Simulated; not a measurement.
Two structures of C₂H₄ClF, closed shell, reached by relaxing down either side of one saddle point (PBE0-D4/def2-TZVP). Energies are electronic, without zero-point energy. Program: an electronic-structure code. Basis: def2-TZVPP and def2-QZVPP. Cores are frozen in the correlated methods. Extrapolation: Hartree–Fock as exp(−7.88 √X), correlation as X^−2.97. First:

Cl1  (-1.834, -0.988, 0.221)
C2  (-0.423, -0.232, -0.553)
H3  (0.034, -0.978, -1.204)
H4  (-0.789, 0.597, -1.158)
C5  (0.585, 0.249, 0.450)
F6  (0.089, 1.309, 1.173)
H7  (1.482, 0.590, -0.080)
H8  (0.857, -0.547, 1.149)
(Å)

Second:

```json
{"atom": "Cl1", "x (Å)": "-1.4739", "y (Å)": "-2.0478", "z (Å)": "1.3690"}
{"atom": "C2", "x (Å)": "-0.0316", "y (Å)": "0.3297", "z (Å)": "-0.8695"}
{"atom": "H3", "x (Å)": "0.2239", "y (Å)": "-0.4798", "z (Å)": "-1.5394"}
{"atom": "H4", "x (Å)": "-0.9502", "y (Å)": "0.8796", "z (Å)": "-1.0309"}
{"atom": "C5", "x (Å)": "0.8020", "y (Å)": "0.6478", "z (Å)": "0.1041"}
{"atom": "F6", "x (Å)": "0.5572", "y (Å)": "1.6438", "z (Å)": "0.9516"}
{"atom": "H7", "x (Å)": "1.7424", "y (Å)": "0.1504", "z (Å)": "0.3162"}
{"atom": "H8", "x (Å)": "-0.8697", "y (Å)": "-1.1237", "z (Å)": "0.6989"}
```

Task: Which bonds change from the first to the second?

Result: C₂H₄ClF (FCCCl) → C₂H₃F (C=CF) + HCl; bonds formed: Cl1–H8; bonds broken: Cl1–C2, C5–H8.

Task: Give the saddle point's structure and its height above each. (To be estimated.)

Result: The calculation gives: 68.17 kcal/mol above the first and 52.82 kcal/mol above the second (CCSD(T) at an estimated basis limit (MP2 extrapolated from triple and quadruple zeta, plus CCSD(T) − MP2 in triple zeta)).
Cl1  (-1.476, -1.583, 0.628)
C2  (-0.218, 0.089, -0.717)
H3  (0.027, -0.711, -1.399)
H4  (-1.128, 0.650, -0.884)
C5  (0.666, 0.425, 0.296)
F6  (0.446, 1.555, 0.996)
H7  (1.707, 0.115, 0.282)
H8  (-0.025, -0.540, 0.797)
(Å)

No T1 diagnostic of these runs exceeds 0.024.

For scale, one of the runs: CCSD(T)/def2-TZVPP, 191 basis functions, launched by `dft run in.yaml --threads 2 --pin off --events-out ev --progress --plain --max-ram 4352MiB`. Time: 65 s of wall clock on 2 CPU threads of an Arm Neoverse V2; the host was shared. Peak host memory: 2.2 GiB.
